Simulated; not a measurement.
The input, for the program:

```yaml
crystal:
  periodic: [false, false, false]
  atoms:
    - {symbol: Ge, position_ang: [0.000000, 0.000000, 0.000000]}
    - {symbol: Al, position_ang: [0.000000, 0.000000, 2.446378]}
basis:
  gaussian: {orbitals: cc-pVDZ}
magnetization: {spin_polarized: false, initial_magnetization: 1}
correlation: {method: bccd_t, electrons: outside_noble_gas}
```

```sh
$ dft run in.yaml --threads 1 --pin off --events-out ev --progress --plain --max-ram 2393MiB
```

Question: Roughly how long does this take on 1 thread of INTEL XEON PLATINUM 8581C, shared host, and how much host memory?

Answer: 16 s wall and 0.19 GiB.

```
511 factors; integrals over basis functions are off by at most 6.6e-4 eV
mean field evaluation 1: about -63052.3686 eV, gradient 6.8e0 eV
mean field evaluation 2: about -63052.3969 eV, gradient 6.8e0 eV
mean field evaluation 4: about -63052.7911 eV, gradient 9.9e-1 eV
mean field evaluation 8: about -63052.8117 eV, gradient 2.5e-1 eV
mean field evaluation 16: about -63052.8154 eV, gradient 2.0e-2 eV
mean field evaluation 32: about -63052.8416 eV, gradient 3.6e-1 eV
mean field evaluation 64: about -63052.3685 eV, gradient 6.8e0 eV
mean field evaluation 96: about -63052.6400 eV, gradient 3.5e0 eV
mean field evaluation 128: about -63052.8154 eV, gradient 2.0e-4 eV
mean field evaluation 160: about -63053.4301 eV, gradient 4.5e-1 eV
...
mean field -63053.44783887 eV, -2317.1714689167 hartree, gradient 1.3e-6 eV, S^2 0.750000; 17 other end points of the search recorded, 0 dependent functions left out
...
determinant -63053.44783887 eV, -2317.1714689167 hartree, with singles and doubles -63056.96687119 eV, -2317.3007909689 hartree
determinant -63053.16748805 eV, -2317.1611662138 hartree, with singles and doubles -63056.97344057 eV, -2317.3010323894 hartree
determinant -63052.81543172 eV, -2317.1482283825 hartree, with singles and doubles -63056.94388524 eV, -2317.2999462509 hartree
determinant -63050.43856046 eV, -2317.0608799746 hartree, with singles and doubles -63054.23001279 eV, -2317.2002132780 hartree
determinant -63053.44783887 eV, -2317.1714689167 hartree, with singles and doubles -63056.97195825 eV, -2317.3009779151 hartree
determinant -63053.16748805 eV, -2317.1611662138 hartree, with singles and doubles -63056.97640156 eV, -2317.3011412036 hartree
determinant -63052.81543172 eV, -2317.1482283825 hartree, with singles and doubles -63056.94944537 eV, -2317.3001505818 hartree
...
unrestricted determinant -63054.48337919 eV, -2317.2095243214 hartree, S^2 1.8349
19 core orbitals not correlated: weight in the atoms' cores, before any rotation towards them, 1.000 or more for the frozen orbitals, at most 0.000 for the correlated occupied ones
reference -63052.81543172 eV, -2317.1482283825 hartree; 4, 3 occupied and 22, 23 virtual orbitals, 511 factors
second order -3.31127064 eV of doubles, -0.04151799 eV of singles
...
cycle   6  -4.10199409 eV  change   -2.2e-4 eV  update   1.7e-3
cycle   7  -4.10177875 eV  change    2.2e-4 eV  update   8.0e-4
cycle   8  -4.10178327 eV  change   -4.5e-6 eV  update   4.1e-4
cycle   9  -4.10188085 eV  change   -9.8e-5 eV  update   2.1e-4
cycle  10  -4.10193563 eV  change   -5.5e-5 eV  update   1.3e-4
cycle  11  -4.10202937 eV  change   -9.4e-5 eV  update   7.3e-5
cycle  12  -4.10205992 eV  change   -3.1e-5 eV  update   4.0e-5
cycle  13  -4.10208231 eV  change   -2.2e-5 eV  update   2.1e-5
cycle  14  -4.10208405 eV  change   -1.7e-6 eV  update   9.8e-6
cycle  15  -4.10208606 eV  change   -2.0e-6 eV  update   4.5e-6
perturbative correction -0.31144628 eV, -0.0114454395 hartree
Total energy: -63057.22896406 eV, -2317.3104227042 hartree
```

The determinant lies 0.63 eV above the lowest one of its kind in the log. The singles that turn the determinant into the Brueckner one have T1 = 0.055.

Hardware: one thread of Intel Xeon Platinum 8581C. The machine was shared, and the program was a development build.
